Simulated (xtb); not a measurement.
CHO, charge -1, singlet, at the geometry of the source list; GFN2-xTB in xtb.

Here is a job for xtb.
```
$ xtb mol.xyz --gfn 2 --chrg -1 --etemp 10000 --json

# file mol.xyz
3

O      0.00000000     0.31146300     1.00926000
C      0.00000000     0.31146300    -0.21085500
H      0.00000000    -0.62292700    -0.79840500
```

What the program printed (banner, timings and long lists left out):

```
   ID    Z sym.   atoms
    1    8 O      1
    2    6 C      2
    3    1 H      3

           -------------------------------------------------
          |                Calculation Setup                |
           -------------------------------------------------

           -------------------------------------------------
          |                 G F N 2 - x T B                 |
           -------------------------------------------------

          ...................................................
          :                      SETUP                      :
          :.................................................:
          :  # basis functions                   9          :
          :  # atomic orbitals                   9          :
          :  # shells                            5          :
          :  # electrons                        12          :
          :  max. iterations                   250          :
          :  Hamiltonian                  GFN2-xTB          :
          :  restarted?                      false          :
          :  GBSA solvation                  false          :
          :  PC potential                    false          :
          :  electronic temp.        10000.0000000     K    :
          :  accuracy                    1.0000000          :
          :  -> integral cutoff          0.2500000E+02      :
          :  -> integral neglect         0.1000000E-07      :
          :  -> SCF convergence          0.1000000E-05 Eh   :
          :  -> wf. convergence          0.1000000E-03 e    :
          :  Broyden damping             0.4000000          :
          :  net charge                         -1          :
          :  unpaired electrons                  0          :
          ...................................................

 iter      E             dE          RMSdq      gap      omega  full diag
   1     -6.8332690 -0.683327E+01  0.652E+00    1.91       0.0  T
   2     -6.8429315 -0.966244E-02  0.309E+00    1.85       1.0  T
   3     -6.8430287 -0.971829E-04  0.144E+00    1.86       1.0  T
   4     -6.8435379 -0.509198E-03  0.202E-01    1.84       1.0  T
   5     -6.8435521 -0.142555E-04  0.127E-01    1.86       1.0  T
   6     -6.8435584 -0.623755E-05  0.896E-02    1.85       1.0  T
   7     -6.8435786 -0.202073E-04  0.479E-03    1.85      12.1  T
   8     -6.8435786 -0.176740E-07  0.108E-03    1.85      53.3  T
   9     -6.8435786 -0.114200E-09  0.244E-04    1.85     236.6  T
[...]
         :: total energy              -6.794950675065 Eh    ::
[...]
         4        1.9987           -0.1692819              -4.6064
         5        1.9972           -0.1456616              -3.9637
         6        1.4936            0.0280559               0.7634 (HOMO)
         7        0.5111            0.0961676               2.6169 (LUMO)
         8        0.0000            0.4876369              13.2693
         9                          0.8648204              23.5330
      -------------------------------------------------------------
                  HL-Gap            0.0681117 Eh            1.8534 eV
             Fermi-level            0.0623090 Eh            1.6955 eV

     #   Z          covCN         q      C6AA      α(0)
     1   8 O        0.855    -0.626    26.762     6.936
     2   6 C        1.778    -0.160    35.808     9.673
     3   1 H        0.923    -0.214    11.974     5.412

 Mol. C6AA /au·bohr⁶  :        211.924686
 Mol. C8AA /au·bohr⁸  :       4513.396234
 Mol. α(0) /au        :         22.020676

Wiberg/Mayer (AO) data.
largest (>0.10) Wiberg bond orders for each atom

 ---------------------------------------------------------------------------
     #   Z sym  total        # sym  WBO       # sym  WBO       # sym  WBO
 ---------------------------------------------------------------------------
     1   8 O    1.522 --     2 C    1.500
     2   6 C    2.368 --     1 O    1.500     3 H    0.868
     3   1 H    0.890 --     2 C    0.868
 ---------------------------------------------------------------------------

Topologies differ in total number of bonds
Writing topology from bond orders to xtbtopo.mol

molecular dipole:
                 x           y           z       tot (Debye)
 q only:        0.000      -0.210      -0.806
   full:       -0.000      -0.631      -0.776       2.542
molecular quadrupole (traceless):
                xx          xy          yy          xz          yz          zz
 q only:        1.680       0.000       0.826       0.000      -1.569      -2.505
  q+dip:        2.091      -0.000       1.044       0.000      -1.019      -3.135
   full:        2.519      -0.000       0.691       0.000      -0.939      -3.210

           -------------------------------------------------
          | TOTAL ENERGY               -6.794950675065 Eh   |
          | GRADIENT NORM               0.167800346234 Eh/α |
          | HOMO-LUMO GAP               1.853413451167 eV   |
           -------------------------------------------------

normal termination of xtb
```
